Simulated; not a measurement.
Name a neutral molecule of C, F, S and H with HOMO–LUMO gap (PBE/def2-TZVPP) between 1.30 and 1.60 eV and LUMO energy (B3LYP/def2-TZVPP) between -4.10 and -3.80 eV (PBE0-D4/def2-TZVP geometry).

`FC1=C=C=CS1` (1.54 eV, -3.81 eV). Other molecules can fit too; these were computed, each in one conformer that needn't be the lowest.

B3LYP here is the variant with VWN-RPA as its local correlation; programs differ in this.

Wall-clock time of a run on this molecule: PBE0-D4/def2-TZVP vibrational analysis, 2.8 min. It ran on 2 threads of Arm Neoverse V1. Shared host; development build.
